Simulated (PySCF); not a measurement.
# Nuclear quadrupole coupling in `C/C(Cl)=C\[O-]`

Species: C₃H₄ClO (charge -1).
Z-matrix (Å and degrees, PBE0-D3(BJ)/def2-SVP geometry), rows numbered from 1:
```
C 
C   1  1.4814
Cl  2  1.7839  1  115.92
C   2  1.3861  1  124.64  3   179.43
O   4  1.2542  2  127.74  1     0.28
H   1  1.1118  2  114.18  3   -61.15
H   1  1.1029  2  105.54  3  -179.91
H   1  1.1117  2  114.19  3    61.30
H   4  1.1324  2  112.38  1  -179.69
```

Field gradients from the PBE0/pcSseg-1 density (PySCF, non-relativistic), principal values in atomic units, ordered |Vxx| ≤ |Vyy| ≤ |Vzz|:

```json
{"atom": "Cl3", "Vxx": "-1.5942", "Vyy": "-1.7299", "Vzz": "3.3241"}
{"atom": "O5", "Vxx": "0.1090", "Vyy": "1.1763", "Vzz": "-1.2853"}
```

Q: Find the asymmetry η = (Vxx − Vyy)/Vzz and the couplings χ = eQV/h (234.96 MHz × Q in barn × V in au), with Q(35Cl) = −0.0817 b, Q(17O) = −0.0256 b.

A: 
```csv
atom,environment,nucleus,η,χzz (MHz),χxx (MHz),χyy (MHz)
Cl3,vinyl chlorine,35Cl,0.04,-63.81,30.60,33.21
O5,enolate oxygen,17O,0.83,7.73,-0.66,-7.08
```

The gradient is axial or nearly so (η below 0.05) at Cl3. 

Q: What is Vzz at O5 in SI units (1 au = 9.71736 × 10²¹ V/m²)?

A: -1.2853 au = -12.489 × 10²¹ V/m².

Were the hydrogens deuterons (Q(2H) = 0.00286 b), χzz would run from 166 kHz (H9) to 193 kHz (H7).

Isolated species at its PBE0-D3(BJ)/def2-SVP geometry, gas phase. The pcSseg-1 basis has no diffuse functions, a weakness for an anion. The HOMO energy is positive at this level (+0.27 eV), so the outermost electrons may be held by the finite basis alone. The basis is small and wasn't made for field gradients, so the couplings can be 20 % off.

The run behind these numbers computed NMR shieldings as well. The run took 9.0 s on one thread of an x86-64 server, no GPU, on a shared host.
